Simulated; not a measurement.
in.yaml

```yaml
crystal:
  periodic: [false, false, false]
  atoms:
    - {symbol: B, position_ang: [0.000000, 0.000000, 0.115089]}
    - {symbol: B, position_ang: [0.000000, 0.000000, -1.407623]}
    - {symbol: H, position_ang: [0.000000, 0.000000, 1.292533]}
basis:
  gaussian: {orbitals: cc-pVDZ}
magnetization: {spin_polarized: true, initial_magnetization: 1}
hamiltonian: {xc: {name: r2SCAN}}
```

```sh
$ dft run in.yaml --threads 1 --pin off --events-out ev --progress --plain --max-ram 2393MiB
```

Q: Roughly how long does this take on 1 thread of Arm Neoverse V2, shared host, and how much host memory?

A: 4 s wall and 0.09 GiB.

```
366 factors; their error is unknown
mean field evaluation 1: about -1355.4149 eV, gradient 2.2e1 eV
mean field evaluation 2: about -1351.1432 eV, gradient 3.1e1 eV
mean field evaluation 4: about -1361.8576 eV, gradient 1.6e0 eV
mean field evaluation 8: about -1361.8715 eV, gradient 9.6e-2 eV
mean field evaluation 16: about -1361.8716 eV, gradient 2.1e-5 eV
mean field evaluation 32: about -1361.6618 eV, gradient 9.5e-4 eV
mean field evaluation 64: about -1361.6646 eV, gradient 2.2e-1 eV
mean field -1361.87161053 eV, -50.0478585773 hartree, gradient 2.0e-5 eV, S^2 1.758786; 8 other end points of the search recorded, 0 dependent functions left out
reference -1361.87161952 eV, -50.0478589074 hartree; 6, 5 occupied and 27, 28 virtual orbitals, 366 factors
Total energy: -1361.87161952 eV, -50.0478589074 hartree
```
